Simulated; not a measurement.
The input, for the program:

```yaml
crystal:
  periodic: [false, false, false]
  atoms:
    - {symbol: Si, position_ang: [0.085393, 0.827147, 1.731618]}
    - {symbol: Ge, position_ang: [-0.046320, -0.640734, 0.004200]}
    - {symbol: Si, position_ang: [-0.002861, 0.803098, -1.742991]}
    - {symbol: H, position_ang: [1.038476, 0.750691, 0.014234]}
basis:
  gaussian: {orbitals: 6-31G}
magnetization: {spin_polarized: false, initial_magnetization: 1}
hamiltonian: {xc: {name: r2SCAN}}
correlation: {method: ccsd_t, electrons: outside_noble_gas, diis_vectors: 2}
```

```sh
$ dft run in.yaml --threads 1 --pin off --events-out ev --progress --plain --max-ram 2393MiB
```

Output:

```
562 factors; integrals over basis functions are off by at most 1.9e-4 eV
mean field evaluation 1: about -72271.7846 eV, gradient 7.8e0 eV
mean field evaluation 2: about -72271.7799 eV, gradient 7.8e0 eV
mean field evaluation 4: about -72270.8712 eV, gradient 1.2e1 eV
mean field evaluation 8: about -72271.9326 eV, gradient 2.0e0 eV
mean field evaluation 16: about -72272.0306 eV, gradient 4.6e-3 eV
mean field evaluation 32: about -72271.6244 eV, gradient 2.7e0 eV
mean field evaluation 64: about -72272.0302 eV, gradient 7.1e-2 eV
mean field -72272.03058146 eV, -2655.9481361269 hartree, gradient 1.4e-6 eV, S^2 0.750000; 8 other end points of the search recorded, 0 dependent functions left out
mean field evaluation 96: about -72198.2386 eV, gradient 3.3e-1 eV
mean field evaluation 128: about -72197.8800 eV, gradient 1.2e0 eV
mean field evaluation 160: about -72198.0662 eV, gradient 1.2e-1 eV
24 core orbitals not correlated: weight in the atoms' cores, before any rotation towards them, 0.998 or more for the frozen orbitals, at most 0.001 for the correlated occupied ones
reference -72197.01707562 eV, -2653.1914406331 hartree; 7, 6 occupied and 26, 27 virtual orbitals, 562 factors
second order -5.02604552 eV of doubles, -0.42962516 eV of singles
...
cycle  18  -5.52966637 eV  change    3.4e-5 eV  update   2.5e-4
cycle  19  -5.52948680 eV  change    1.8e-4 eV  update   1.8e-4
cycle  20  -5.52945248 eV  change    3.4e-5 eV  update   1.3e-4
cycle  21  -5.52932303 eV  change    1.3e-4 eV  update   9.2e-5
cycle  22  -5.52935562 eV  change   -3.3e-5 eV  update   6.1e-5
cycle  23  -5.52933380 eV  change    2.2e-5 eV  update   5.2e-5
cycle  24  -5.52934789 eV  change   -1.4e-5 eV  update   4.3e-5
cycle  25  -5.52935592 eV  change   -8.0e-6 eV  update   3.6e-5
cycle  26  -5.52940257 eV  change   -4.7e-5 eV  update   3.0e-5
cycle  27  -5.52940313 eV  change   -5.6e-7 eV  update   1.6e-5
perturbative correction -0.35860287 eV, -0.0131784125 hartree
Total energy: -72202.90508162 eV, -2653.4078208628 hartree
```

Ran on 1 thread of Arm Neoverse V2, shared host: 19 s wall, 0.2 GiB peak host memory.
